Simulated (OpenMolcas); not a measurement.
**HF/ANO-R0 (sfX2C) run of C2H6 (ethane)**

Aim: the energy of C2H6 (ethane). 

The calculation is run with OpenMolcas 26.06.

### Step 1. The system as given

The species is C2H6 (8 atoms), meant as a singlet with charge 0. SMILES: `CC`. Geometry: relaxed at PBE0-D4/def2-TZVP.

Bond lengths: C1–C2 1.519 Å, C1–H3 1.093 Å, C1–H4 1.093 Å, C1–H5 1.093 Å, C2–H6 1.093 Å, C2–H7 1.093 Å, C2–H8 1.093 Å. Some angles: C1–C2–H6 111.4°, C1–C2–H7 111.4°, C1–C2–H8 111.4°, C2–C1–H3 111.4°, C2–C1–H4 111.4°, C2–C1–H5 111.4°, H6–C2–H7 107.5°, H6–C2–H8 107.5°, H7–C2–H8 107.5°, H3–C1–H4 107.5°.

### Step 2. The energy at HF/ANO-R0 (sfX2C)

File step1.inp:

```
* C2H6 Hartree-Fock
&GATEWAY
COORD
8
bohr
C     -0.61756250     0.24982179    -1.27084082
C      0.61756250    -0.24982179     1.27084082
H      0.13322569    -1.00079896    -2.73235500
H     -2.65903363    -0.04856596    -1.18863773
H     -0.29971056     2.19246025    -1.89426147
H     -0.13303672     1.00079896     2.73235500
H      2.65903363     0.04837699     1.18844876
H      0.29952159    -2.19227128     1.89445044
BASIS = ANO-R0
GROUP = NoSym
&SEWARD
&SCF
PRORBITALS = 0
```

Command:

```
$ export MOLCAS_MEM=1860
$ pymolcas step1.inp > step1.log
```

The program printed:

```text
--- Start Module: gateway ---
[...]
--- Stop Module: gateway /rc=_RC_ALL_IS_WELL_ ---
--- Start Module: seward ---
[...]
      Basis functions           16
--- Stop Module: seward /rc=_RC_ALL_IS_WELL_ ---
[...]
--- Start Module: scf ---
[...]
       Convergence after   9 Iterations
[...]
::    Total SCF energy                                -78.7752231678
[...]
      Total spin, S                                     0.0000000000
[...]
      Total electronic charge=   18.000000
      Total            charge=   -0.000000
[...]
      Dipole Moment (debye):
      Origin of the operator (angstrom)=   -0.0000   -0.0000    0.0000
                   X= -3.3653E-05               Y= -5.0869E-05               Z=  1.1148E-04           Total=  1.2707E-04
      Quadrupole Moment (debye*angstrom):
[...]
--- Stop Module: scf /rc=_RC_ALL_IS_WELL_ ---
[...]
```

Run time: 3.3 s. Hardware: 1 thread of Arm Neoverse N1, shared host; peak memory 0.37 GiB.

### Step 3. Outcome

At HF/ANO-R0 (sfX2C):

| quantity | value |
| --- | --- |
| total energy | -78.77522 Eh |
| dipole moment | 0.00 D |
| HOMO energy | -14.39 eV |
| LUMO energy | 4.84 eV |
| HOMO–LUMO gap | 19.23 eV |
